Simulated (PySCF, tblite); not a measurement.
# C2H5OP: diradical character, part 3 of 4

tblite 0.8.0 and PySCF 2.14.0. Atoms count from 0. The steps go on from the part before.

## Step 10: Diradical character: CASSCF and SC-NEVPT2/def2-SVP (2,2), geometry of multiplicity 3

Job settings and geometry (Å):

```
{"job": {"kind": "cas", "basis": "def2-SVP", "active": "natural", "max": 8, "orbitals": "low"}, "charge": 0, "high_spin_multiplicity": 3}
C      0.308871     0.312990    -0.823648
O     -0.763768    -0.425961    -0.637711
C     -1.482411    -0.266053     0.577312
P      1.916574     0.088759    -0.043893
H     -2.334188    -0.956678     0.541407
H     -1.845389     0.768715     0.680763
H     -0.838606    -0.514787     1.437929
H      2.383595     1.425528    -0.208594
H      2.682447    -0.420625    -1.146623
```

Method: CASSCF and SC-NEVPT2/def2-SVP spin states, gas phase.

Standard output:

```text
start orbitals: natural orbitals of the high-spin HF determinant (converged)
active space: 2 electrons in 2 orbitals, 19 closed; orbitals optimised for multiplicities 1
macro   0  E = -493.8463801306  dE =  0.000e+00  |g| = 2.971e-01
macro   1  E = -493.8564205675  dE = -1.004e-02  |g| = 6.970e-02
macro   2  E = -493.8579385499  dE = -1.518e-03  |g| = 3.909e-02
macro   3  E = -493.8586765643  dE = -7.380e-04  |g| = 3.113e-02
macro   4  E = -493.8592636450  dE = -5.871e-04  |g| = 2.774e-02
macro   5  E = -493.8598117519  dE = -5.481e-04  |g| = 2.273e-02
macro   6  E = -493.8601407050  dE = -3.290e-04  |g| = 1.363e-02
macro   7  E = -493.8602304968  dE = -8.979e-05  |g| = 6.913e-03
macro   8  E = -493.8602636499  dE = -3.315e-05  |g| = 4.481e-03
macro   9  E = -493.8602751066  dE = -1.146e-05  |g| = 3.242e-03
macro  10  E = -493.8602791474  dE = -4.041e-06  |g| = 1.949e-03
macro  11  E = -493.8602808191  dE = -1.672e-06  |g| = 1.174e-03
macro  12  E = -493.8602816252  dE = -8.061e-07  |g| = 9.180e-04
macro  13  E = -493.8602821930  dE = -5.678e-07  |g| = 7.589e-04
macro  14  E = -493.8602825506  dE = -3.575e-07  |g| = 5.748e-04
macro  15  E = -493.8602827621  dE = -2.115e-07  |g| = 3.378e-04
macro  16  E = -493.8602829008  dE = -1.387e-07  |g| = 2.571e-04
macro  17  E = -493.8602829279  dE = -2.710e-08  |g| = 2.184e-04
CASSCF converged, mean energy = -493.8602829279
2S+1 = 3  root 0  E(CAS) = -493.80514902  E(NEVPT2) = -494.38155921  occupations 1.000 1.000
2S+1 = 1  root 0  E(CAS) = -493.86028293  E(NEVPT2) = -494.38902095  occupations 1.897 0.103
2S+1 = 1  root 1  E(CAS) = -493.63176228  E(NEVPT2) = -494.33156683  occupations 1.010 0.990
2S+1 = 1  root 2  E(CAS) = -493.46720613  E(NEVPT2) = -494.22116685  occupations 1.897 0.103
D(spin-spin) = -0.9083 cm-1, E/D = 0.200
D(spin-orbit) = -0.1214 cm-1, D(total) = -0.8478 cm-1, E/D = 0.145
```

Run time: 2.2 s. Hardware: 1 thread of Arm Neoverse V2, shared host; peak memory 0.39 GiB.

J and the spin gap of this run are not to be taken as properties: the orbitals were optimised for multiplicity 1 alone, so the other state lies too high.

## Step 11: Diradical character: CASSCF and SC-NEVPT2/ANO-RCC-VDZP, X2C (2,2) in dichloromethane, geometry of multiplicity 3

Settings changed since step 10:

```diff
@@ -1,2 +1,2 @@
-{"job": {"kind": "cas", "basis": "def2-SVP", "active": "natural", "max": 8, "orbitals": "low"}, "charge": 0, "high_spin_multiplicity": 3}
+{"job": {"kind": "cas", "basis": "ANO-RCC-VDZP", "active": "natural", "max": 8, "x2c": true, "fc": false, "solvent": "dichloromethane"}, "charge": 0, "high_spin_multiplicity": 3}
 C      0.308871     0.312990    -0.823648
```

With the program's defaults for keys left out, this is: CASSCF and SC-NEVPT2/ANO-RCC-VDZP spin states, scalar X2C, IEF-PCM dichloromethane.

Standard output:

```text
start orbitals: natural orbitals of the high-spin HF determinant (converged)
active space: 2 electrons in 2 orbitals, 19 closed; orbitals optimised for multiplicities 3 1
macro   0  E = -495.0668540367  dE =  0.000e+00  |g| = 1.513e-01
macro   1  E = -495.0700375208  dE = -3.183e-03  |g| = 4.321e-02
macro   2  E = -495.0705084255  dE = -4.709e-04  |g| = 1.753e-02
macro   3  E = -495.0705566324  dE = -4.821e-05  |g| = 9.263e-03
macro   4  E = -495.0705724244  dE = -1.579e-05  |g| = 3.577e-03
macro   5  E = -495.0705752287  dE = -2.804e-06  |g| = 1.496e-03
macro   6  E = -495.0705759108  dE = -6.821e-07  |g| = 5.764e-04
macro   7  E = -495.0705759913  dE = -8.049e-08  |g| = 2.285e-04
CASSCF converged, mean energy = -495.0705759913
2S+1 = 3  root 0  E(CAS) = -495.08839747  E(NEVPT2) = -495.65940317  occupations 1.000 1.000
2S+1 = 1  root 0  E(CAS) = -495.05275452  E(NEVPT2) = -495.62622679  occupations 1.727 0.273
2S+1 = 1  root 1  E(CAS) = -495.00117974  E(NEVPT2) = -495.60829396  occupations 1.052 0.948
2S+1 = 1  root 2  E(CAS) = -494.92561588  E(NEVPT2) = -495.54632582  occupations 1.728 0.272
D(spin-spin) = 0.6067 cm-1, E/D = 0.153
D(spin-orbit) = 0.0624 cm-1, D(total) = 0.6685 cm-1, E/D = 0.138
```

Run time: 6 s. Hardware: 1 thread of Arm Neoverse V2, shared host; peak memory 0.39 GiB.

The solvent's field is frozen at that of the high-spin determinant; only differences between these total energies have meaning.

In short:

| quantity | value |
| --- | --- |
| J (CASSCF) | 3911 cm⁻¹ |
| J (NEVPT2) | 3641 cm⁻¹ |
| low less high spin (NEVPT2) | 20.8 kcal/mol |
| diradical index y0 | 0.27 |
| zero-field D | 0.668 cm⁻¹ |

## Step 12: Diradical character: CASSCF and SC-NEVPT2/def2-SVP (2,2), geometry of multiplicity 1

Job settings and geometry (Å):

```
{"job": {"kind": "cas", "basis": "def2-SVP", "active": "magnetic"}, "charge": 0, "high_spin_multiplicity": 3}
C      0.166128     0.329825    -1.362422
O     -0.937940    -0.147287    -0.887535
C     -1.173258    -0.376970     0.505188
P      1.454342     0.925487    -0.240323
H     -2.228505    -0.654571     0.613169
H     -0.963987     0.544888     1.071609
H     -0.530224    -1.193791     0.864928
H      2.555824     0.554049    -1.046549
H      1.684744     0.030258     0.858877
```

Method: CASSCF and SC-NEVPT2/def2-SVP spin states, gas phase.

Standard output:

```text
start orbitals: natural orbitals of the high-spin HF determinant (converged)
active space: 2 electrons in 2 orbitals, 19 closed; orbitals optimised for multiplicities 3 1
macro   0  E = -493.8781360336  dE =  0.000e+00  |g| = 2.003e-01
macro   1  E = -493.8821953687  dE = -4.059e-03  |g| = 6.131e-02
macro   2  E = -493.8827244689  dE = -5.291e-04  |g| = 3.268e-02
macro   3  E = -493.8828112644  dE = -8.680e-05  |g| = 9.903e-03
macro   4  E = -493.8828260539  dE = -1.479e-05  |g| = 3.713e-03
macro   5  E = -493.8828281141  dE = -2.060e-06  |g| = 1.423e-03
macro   6  E = -493.8828283961  dE = -2.821e-07  |g| = 4.613e-04
macro   7  E = -493.8828284485  dE = -5.241e-08  |g| = 1.948e-04
CASSCF converged, mean energy = -493.8828284485
2S+1 = 3  root 0  E(CAS) = -493.86658287  E(NEVPT2) = -494.40505253  occupations 1.000 1.000
2S+1 = 1  root 0  E(CAS) = -493.89907402  E(NEVPT2) = -494.45245851  occupations 1.944 0.056
2S+1 = 1  root 1  E(CAS) = -493.77604398  E(NEVPT2) = -494.34625276  occupations 1.030 0.970
2S+1 = 1  root 2  E(CAS) = -493.62548003  E(NEVPT2) = -494.20204175  occupations 1.944 0.056
D(spin-spin) = 0.6109 cm-1, E/D = 0.176
D(spin-orbit) = -0.0221 cm-1, D(total) = 0.5909 cm-1, E/D = 0.181
```

Run time: 2.1 s. Hardware: 1 thread of Arm Neoverse V2, shared host; peak memory 0.39 GiB.

In short:

| quantity | value |
| --- | --- |
| low less high spin (NEVPT2) | -29.7 kcal/mol |
| diradical index y0 | 0.06 |
| zero-field D | 0.591 cm⁻¹ |

## Step 13: Diradical character: CASSCF and SC-NEVPT2/def2-SVP (2,2), geometry of multiplicity 1

Settings changed since step 12:

```diff
@@ -1,2 +1,2 @@
-{"job": {"kind": "cas", "basis": "def2-SVP", "active": "magnetic"}, "charge": 0, "high_spin_multiplicity": 3}
+{"job": {"kind": "cas", "basis": "def2-SVP", "active": "natural", "max": 8, "thr": 0.006, "orbitals": "high"}, "charge": 0, "high_spin_multiplicity": 3}
 C      0.166128     0.329825    -1.362422
```

Level: CASSCF and SC-NEVPT2/def2-SVP spin states, gas phase.

Standard output:

```text
start orbitals: natural orbitals of the high-spin HF determinant (converged)
active space: 2 electrons in 2 orbitals, 19 closed; orbitals optimised for multiplicities 3
macro   0  E = -493.8701643419  dE =  0.000e+00  |g| = 2.338e-02
macro   1  E = -493.8703504662  dE = -1.861e-04  |g| = 1.120e-02
macro   2  E = -493.8703943691  dE = -4.390e-05  |g| = 5.034e-03
macro   3  E = -493.8703996898  dE = -5.321e-06  |g| = 2.384e-03
macro   4  E = -493.8704013643  dE = -1.675e-06  |g| = 1.044e-03
macro   5  E = -493.8704015847  dE = -2.204e-07  |g| = 5.460e-04
macro   6  E = -493.8704016397  dE = -5.494e-08  |g| = 1.852e-04
CASSCF converged, mean energy = -493.8704016397
2S+1 = 3  root 0  E(CAS) = -493.87040164  E(NEVPT2) = -494.40326399  occupations 1.000 1.000
2S+1 = 1  root 0  E(CAS) = -493.88469070  E(NEVPT2) = -494.44478378  occupations 1.935 0.065
2S+1 = 1  root 1  E(CAS) = -493.78094539  E(NEVPT2) = -494.34250860  occupations 1.035 0.965
2S+1 = 1  root 2  E(CAS) = -493.63179376  E(NEVPT2) = -494.20209319  occupations 1.935 0.065
D(spin-spin) = 0.6650 cm-1, E/D = 0.161
D(spin-orbit) = -0.0253 cm-1, D(total) = 0.6409 cm-1, E/D = 0.167
```

It took 1 s on 1 thread of Arm Neoverse V2, shared host; peak memory 0.39 GiB.

J and the spin gap of this run are not to be taken as properties: the orbitals were optimised for multiplicity 3 alone, so the other state lies too high.

## Step 14: Diradical character: HF/def2-SVP, geometry of multiplicity 1

Settings changed since step 13:

```diff
@@ -1,2 +1,2 @@
-{"job": {"kind": "cas", "basis": "def2-SVP", "active": "natural", "max": 8, "thr": 0.006, "orbitals": "high"}, "charge": 0, "high_spin_multiplicity": 3}
+{"job": {"kind": "bs", "xc": "HF", "basis": "def2-SVP", "rks": true, "grid": 1}, "charge": 0, "high_spin_multiplicity": 3}
 C      0.166128     0.329825    -1.362422
```

With the program's defaults for keys left out, this is: HF/def2-SVP high-spin, broken-symmetry and restricted single points, gas phase.

Standard output:

```text
high-spin state, multiplicity 3
final grid: 72416 points
cycle   1  E = -493.7667368522  dE =  4.877e-01  |g| = 3.562e-01  |ddm| = 2.286e+00
cycle   2  E = -493.8506967202  dE = -8.396e-02  |g| = 1.603e-01  |ddm| = 5.556e-01
cycle   3  E = -493.8675788238  dE = -1.688e-02  |g| = 6.791e-02  |ddm| = 1.970e-01
cycle   4  E = -493.8737731444  dE = -6.194e-03  |g| = 2.844e-02  |ddm| = 1.521e-01
cycle   5  E = -493.8755167485  dE = -1.744e-03  |g| = 1.564e-02  |ddm| = 8.025e-02
cycle   6  E = -493.8762749978  dE = -7.582e-04  |g| = 7.134e-03  |ddm| = 6.234e-02
cycle   7  E = -493.8764658744  dE = -1.909e-04  |g| = 3.293e-03  |ddm| = 3.719e-02
cycle   8  E = -493.8765087851  dE = -4.291e-05  |g| = 1.424e-03  |ddm| = 2.171e-02
cycle   9  E = -493.8765167615  dE = -7.976e-06  |g| = 7.272e-04  |ddm| = 9.746e-03
cycle  10  E = -493.8765190008  dE = -2.239e-06  |g| = 3.757e-04  |ddm| = 5.496e-03
cycle  11  E = -493.8765195905  dE = -5.897e-07  |g| = 1.847e-04  |ddm| = 2.786e-03
cycle  12  E = -493.8765197399  dE = -1.494e-07  |g| = 8.232e-05  |ddm| = 1.460e-03
cycle  13  E = -493.8765197677  dE = -2.782e-08  |g| = 4.018e-05  |ddm| = 5.639e-04
cycle  14  E = -493.8765197737  dE = -6.002e-09  |g| = 2.010e-05  |ddm| = 2.428e-04
converged SCF energy = -493.8765197737

broken-symmetry state, M_S = 0, start: spins of the second site flipped
final grid: 34312 points
cycle   1  E = -493.8692771549  dE = -3.223e-02  |g| = 6.896e-02  |ddm| = 3.005e-01
cycle   2  E = -493.8812229073  dE = -1.195e-02  |g| = 4.516e-02  |ddm| = 1.675e-01
cycle   3  E = -493.8902360201  dE = -9.013e-03  |g| = 2.858e-02  |ddm| = 1.935e-01
cycle   4  E = -493.8933289182  dE = -3.093e-03  |g| = 1.838e-02  |ddm| = 1.094e-01
cycle   5  E = -493.8954475925  dE = -2.119e-03  |g| = 8.340e-03  |ddm| = 1.380e-01
cycle   6  E = -493.8959114296  dE = -4.638e-04  |g| = 4.563e-03  |ddm| = 6.755e-02
cycle   7  E = -493.8960656441  dE = -1.542e-04  |g| = 2.338e-03  |ddm| = 4.742e-02
cycle   8  E = -493.8961012638  dE = -3.562e-05  |g| = 1.114e-03  |ddm| = 2.508e-02
cycle   9  E = -493.8961071044  dE = -5.841e-06  |g| = 5.559e-04  |ddm| = 8.468e-03
cycle  10  E = -493.8961083847  dE = -1.280e-06  |g| = 2.989e-04  |ddm| = 3.494e-03
cycle  11  E = -493.8961087917  dE = -4.069e-07  |g| = 1.106e-04  |ddm| = 2.337e-03
cycle  12  E = -493.8961088353  dE = -4.367e-08  |g| = 4.589e-05  |ddm| = 6.088e-04
cycle  13  E = -493.8961088428  dE = -7.428e-09  |g| = 2.304e-05  |ddm| = 2.329e-04
converged SCF energy = -493.8961088428

<S^2> high spin = 2.0184, broken symmetry = 0.3023
E(HS) - E(BS) = 4299.30 cm-1
J_noodleman = -4299.30 cm-1
J_unprojected = -2149.65 cm-1
J_yamaguchi = -2505.25 cm-1

restricted closed-shell singlet
final grid: 34312 points
cycle   1  E = -493.8922973108  dE = -1.400e-02  |g| = 5.940e-02  |ddm| = 3.552e-01
cycle   2  E = -493.8937475418  dE = -1.450e-03  |g| = 3.463e-02  |ddm| = 9.523e-02
cycle   3  E = -493.8941014856  dE = -3.539e-04  |g| = 1.179e-02  |ddm| = 3.778e-02
cycle   4  E = -493.8942469780  dE = -1.455e-04  |g| = 4.271e-03  |ddm| = 3.762e-02
cycle   5  E = -493.8942614517  dE = -1.447e-05  |g| = 1.379e-03  |ddm| = 1.162e-02
cycle   6  E = -493.8942632451  dE = -1.793e-06  |g| = 4.415e-04  |ddm| = 4.704e-03
cycle   7  E = -493.8942634248  dE = -1.797e-07  |g| = 1.555e-04  |ddm| = 1.400e-03
cycle   8  E = -493.8942634608  dE = -3.596e-08  |g| = 6.714e-05  |ddm| = 6.531e-04
cycle   9  E = -493.8942634704  dE = -9.619e-09  |g| = 3.678e-05  |ddm| = 2.917e-04
converged SCF energy = -493.8942634704
```

It took 1.3 s on 1 thread of Arm Neoverse V2, shared host; peak memory 0.39 GiB.

J and the spin gap of this run are not to be taken as properties: the broken-symmetry state has ⟨S²⟩ 0.30 where antiparallel sites give about 1.0, so the electrons meant to stay apart are largely paired.

In short:

| quantity | value |
| --- | --- |
| closed shell less high spin | -11.1 kcal/mol |

## Step 15: Diradical character: PBE/def2-SVP, geometry of multiplicity 1

Settings changed since step 14:

```diff
@@ -1,2 +1,2 @@
-{"job": {"kind": "bs", "xc": "HF", "basis": "def2-SVP", "rks": true, "grid": 1}, "charge": 0, "high_spin_multiplicity": 3}
+{"job": {"kind": "bs", "xc": "PBE", "basis": "def2-SVP", "rks": true, "grid": 1}, "charge": 0, "high_spin_multiplicity": 3}
 C      0.166128     0.329825    -1.362422
```

With the program's defaults for keys left out, this is: PBE/def2-SVP high-spin, broken-symmetry and restricted single points, gas phase.

Standard output:

```text
high-spin state, multiplicity 3
final grid: 34312 points
cycle   1  E = -495.0378033579  dE = -2.933e-02  |g| = 1.557e-01  |ddm| = 6.004e-01
cycle   2  E = -495.0098161777  dE =  2.799e-02  |g| = 3.087e-01  |ddm| = 3.903e-01
cycle   3  E = -495.0483053389  dE = -3.849e-02  |g| = 3.062e-02  |ddm| = 2.353e-01
cycle   4  E = -495.0487202858  dE = -4.149e-04  |g| = 7.364e-03  |ddm| = 4.218e-02
cycle   5  E = -495.0487508473  dE = -3.056e-05  |g| = 3.488e-03  |ddm| = 1.518e-02
cycle   6  E = -495.0487579438  dE = -7.096e-06  |g| = 1.025e-03  |ddm| = 6.100e-03
cycle   7  E = -495.0487585084  dE = -5.646e-07  |g| = 3.392e-04  |ddm| = 1.995e-03
cycle   8  E = -495.0487585868  dE = -7.839e-08  |g| = 1.365e-04  |ddm| = 7.546e-04
cycle   9  E = -495.0487585960  dE = -9.179e-09  |g| = 7.191e-05  |ddm| = 3.609e-04
converged SCF energy = -495.0487585960

broken-symmetry state, M_S = 0, start: spins of the second site flipped
final grid: 34312 points
cycle   1  E = -495.0923991933  dE = -6.084e-02  |g| = 1.282e-01  |ddm| = 1.433e+00
cycle   2  E = -495.0801496891  dE =  1.225e-02  |g| = 2.297e-01  |ddm| = 4.287e-01
cycle   3  E = -495.1012696423  dE = -2.112e-02  |g| = 4.851e-02  |ddm| = 2.194e-01
cycle   4  E = -495.1023544006  dE = -1.085e-03  |g| = 1.247e-02  |ddm| = 7.073e-02
cycle   5  E = -495.1025010526  dE = -1.467e-04  |g| = 9.664e-03  |ddm| = 4.931e-02
cycle   6  E = -495.1025983697  dE = -9.732e-05  |g| = 5.298e-03  |ddm| = 2.855e-02
cycle   7  E = -495.1026481686  dE = -4.980e-05  |g| = 3.063e-03  |ddm| = 2.184e-02
cycle   8  E = -495.1026951813  dE = -4.701e-05  |g| = 1.576e-03  |ddm| = 3.457e-02
cycle   9  E = -495.1027094934  dE = -1.431e-05  |g| = 7.643e-04  |ddm| = 2.632e-02
cycle  10  E = -495.1027105399  dE = -1.047e-06  |g| = 4.042e-04  |ddm| = 5.743e-03
cycle  11  E = -495.1027107681  dE = -2.282e-07  |g| = 1.219e-04  |ddm| = 2.894e-03
cycle  12  E = -495.1027107802  dE = -1.212e-08  |g| = 3.440e-05  |ddm| = 4.532e-04
cycle  13  E = -495.1027107811  dE = -8.866e-10  |g| = 2.136e-05  |ddm| = 1.084e-04
converged SCF energy = -495.1027107811

<S^2> high spin = 2.0047, broken symmetry = 0.0000
E(HS) - E(BS) = 11841.14 cm-1
J_noodleman = -11841.14 cm-1
J_unprojected = -5920.57 cm-1
J_yamaguchi = -5906.61 cm-1

restricted closed-shell singlet
final grid: 34312 points
cycle   1  E = -495.0903557574  dE = -6.936e-05  |g| = 2.154e-01  |ddm| = 8.845e-01
cycle   2  E = -495.0362426369  dE =  5.411e-02  |g| = 5.304e-01  |ddm| = 8.878e-01
cycle   3  E = -495.1019570597  dE = -6.571e-02  |g| = 4.929e-02  |ddm| = 5.064e-01
cycle   4  E = -495.1026287775  dE = -6.717e-04  |g| = 1.715e-02  |ddm| = 1.075e-01
cycle   5  E = -495.1026736082  dE = -4.483e-05  |g| = 1.039e-02  |ddm| = 3.528e-02
cycle   6  E = -495.1027092697  dE = -3.566e-05  |g| = 2.264e-03  |ddm| = 1.916e-02
cycle   7  E = -495.1027106667  dE = -1.397e-06  |g| = 5.697e-04  |ddm| = 3.928e-03
cycle   8  E = -495.1027107783  dE = -1.116e-07  |g| = 9.715e-05  |ddm| = 1.037e-03
cycle   9  E = -495.1027107810  dE = -2.720e-09  |g| = 2.916e-05  |ddm| = 1.560e-04
converged SCF energy = -495.1027107810
```

Wall time 8.5 s (1 thread of Arm Neoverse V2, shared host); peak memory 0.39 GiB.

The broken-symmetry state collapsed to a closed shell, so its J has no meaning.

Key values:

| quantity | value |
| --- | --- |
| closed shell less high spin | -33.9 kcal/mol |

[end of part 3 of 4]
